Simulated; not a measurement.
Total energies of C3H6O3, SMILES `C1OCOCO1`.

```csv
atom,x (Å),y (Å),z (Å)
C1,0.965,-0.604,0.707
O2,1.331,-0.245,-0.603
C3,0.255,0.380,-1.259
O4,-0.964,-0.137,-0.809
C5,-1.178,0.217,0.534
O6,0.040,0.307,1.227
H7,0.544,-1.620,0.713
H8,1.858,-0.562,1.329
H9,0.336,0.159,-2.323
H10,0.294,1.466,-1.091
H11,-1.827,-0.562,0.954
H12,-1.653,1.202,0.622
```

Charge 0, multiplicity 1. The structure was optimised at the PBE0-D4/def2-TZVP level. It is a higher conformer; a search finds a lower one. Basis def2-TZVPP, the Gaussian-basis code of the program.

RPA on PBE orbitals: Hartree–Fock energy of these orbitals -341.72068 Eh, correlation -1.88247 Eh (frozen core).

```
 functional                                kind  energy without D4 (Eh)  D4 term (kJ/mol)
LDA (SPW92)                                 LDA              -341.02215                 –
     r2SCAN                            meta-GGA              -343.52560              -5.6
     B97M-V                  meta-GGA with VV10              -343.63579                 –
       PBE0  global hybrid, 25 % exact exchange              -343.32752             -18.6
      B3LYP                 global hybrid, 20 %              -343.70686             -35.9
    r2SCANh               meta-GGA hybrid, 10 %              -343.50673              -5.8
  CAM-B3LYP              range-separated hybrid              -343.57379             -18.3
    LC-ωPBE         long-range corrected hybrid              -343.50388                 –
     B2PLYP                       double hybrid              -343.45316                 –
   PBE-QIDH                       double hybrid              -343.27965                 –
```

**Question.** Give the same for PBE, revPBE, BLYP, r2SCAN0, HSE06 (plane-wave form), BHLYP, ωB97X-V, ωB97M-V. (An estimate is asked.)

**Answer.** The calculation gave: 
```
             functional                                       kind  energy without D4 (Eh)  D4 term (kJ/mol)
                    PBE                                        GGA              -343.31468             -22.5
                 revPBE                                        GGA              -343.59282             -83.5
                   BLYP                                        GGA              -343.60934             -51.5
                r2SCAN0                      meta-GGA hybrid, 25 %              -343.47999              -6.3
HSE06 (plane-wave form)                            screened hybrid              -343.31095             -17.0
                  BHLYP                        global hybrid, 50 %              -343.52067             -23.8
                ωB97X-V       range-separated hybrid GGA with VV10              -343.60198                 –
                ωB97M-V  range-separated hybrid meta-GGA with VV10              -343.58943                 –
```

B3LYP takes the VWN-RPA correlation (the form of Gaussian; ORCA's B3LYP/G). HSE06 is the plane-wave form, built on full-range PBE exchange. The double hybrids freeze the cores in their second-order part.

LC-ωPBE has ω = 0.4 bohr⁻¹.

Wall times of runs on this molecule (12 atoms): PBE0-D4/def2-TZVPP single point, 4.5 s; wB97X-V/def2-TZVPP single point, 9.5 s; B97M-V/def2-TZVPP single point, 13 s; wB97M-V/def2-TZVPP single point, 16 s; PBE0-D4/def2-TZVP relaxation, 26 s; PBE0-D4/def2-TZVP vibrational analysis, 3.8 min. They ran on 4 threads (processor not recorded). The program was a development build.
